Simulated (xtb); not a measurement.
C₃H₉N, triplet, at the geometry of the source list (a higher spin typed on purpose: for a closed-shell molecule this is an excited state), atoms displaced at random by about 0.1 Å a coordinate. Base run: GFN2-xTB (xtb).

Input for xtb:
```
$ xtb mol.xyz --gfn 2 --uhf 2 --opt --json

# file mol.xyz
13

C     -0.47345081     1.28390604     0.24851261
N     -0.08894720    -0.07352905     0.38881657
C      1.15130896    -0.56028918     0.09951491
C     -0.90180417    -0.82786316    -0.46528965
H     -0.01911800     1.68371096    -0.55713009
H      0.35750793     1.97168097     0.95075925
H     -1.42989093     1.38776336     0.34931284
H      1.66129812    -0.16283046    -0.60640773
H      1.47312811    -1.53813058     0.54795486
H      1.89628637     0.14126222     1.13855195
H     -0.57557531    -0.66537685    -1.60133329
H     -0.70826399    -1.78164956    -0.50846551
H     -1.87522148    -0.48621367    -0.44345924
```

Each row names what was changed in the base input (with any setting that the change needs).

```
change               ΔE vs base (kJ/mol)  optimiser steps
-------------------  -------------------  ---------------
base                                0.00               32
alpb = ch2cl2                     -20.97               31
opt level = vtight                 -0.03               44
opt level = tight                  -0.03               36
opt level = loose                   0.12               28
opt level = extreme                -0.03               44
opt level = lax                     0.03               30
engine = lbfgs                     -0.03                -
opt level = crude                  18.73               12
alpb = thf                        -102.7               36
```
